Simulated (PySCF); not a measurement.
A GIAO shielding run with PySCF 2.14.0 with density-fitted response routines (density fitting, non-relativistic, gas phase) on `O=C([O-])C1CC1`, [C4H5O2]-:

```
{"job": {"kind": "nmr", "xc": "PBE0", "basis": "pcSseg-1"}, "charge": -1, "multiplicity": 1}
O      2.644426    -0.036195    -0.676727
C      1.484959     0.394898    -0.485300
O      1.140142     1.608963    -0.434281
C      0.312265    -0.540800     0.024715
C     -0.627179     0.133918     0.910374
C     -1.030599    -0.157881    -0.537666
H      0.529337    -1.601374     0.109456
H     -0.225124     1.174486     1.052790
H     -1.190808    -0.455871     1.750422
H     -1.105819     0.603599    -1.365586
H     -1.770529    -1.013322    -0.642187
```

Hardware: 1 thread of an Arm Neoverse V1, shared host. The job also computes population analyses, field gradients.

Question: How large is the calculation?

Answer: 46 electrons, 127 basis functions and 656 auxiliary functions.

Question: How long does it take?

Answer: 9.8 s of wall time, with 14 SCF cycles and 5 response iterations. Times on a shared host scatter by some tens of per cent.
